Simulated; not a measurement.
Trial structure: C2H3 (intended: SMILES [CH]=C), torsions set: H3-C1-C2-H4 = 90 deg.

```xyz
5

C      0.7707    -0.3848     0.0244
C     -0.4582    -0.0036    -0.0241
H      1.7426     0.0424     0.0791
H     -1.0054     0.1993    -0.9488
H     -1.0496     0.1468     0.8696
```
Charge 0, spin multiplicity 2.

Method: PBE/def2-TZVP, unrestricted.

After 13 energy evaluations the energy has fallen by 13.6 kcal/mol and the intended bonds are there. The end point (Cs): minimum. The set torsions now read 0°.

Final geometry:
Distances (Å): C1–C2 1.308, C1–H3 1.087, C2–H4 1.102, C2–H5 1.096; angles (°): C2–C1–H3 138.9, C1–C2–H4 122.0, C1–C2–H5 122.3, H4–C2–H5 115.6.

At the end point <S²> = 0.76. Bonds are judged by distance (1.2 times the sum of covalent radii, 1.32 for bridging hydrogen, 1.5 where pieces are held stiffly; atoms across a flat four-ring of two O, N, S or halogen bridges, and doubly bridged s-block atoms, are not joined).

The first relaxation and Hessian took roughly 14 core-seconds.
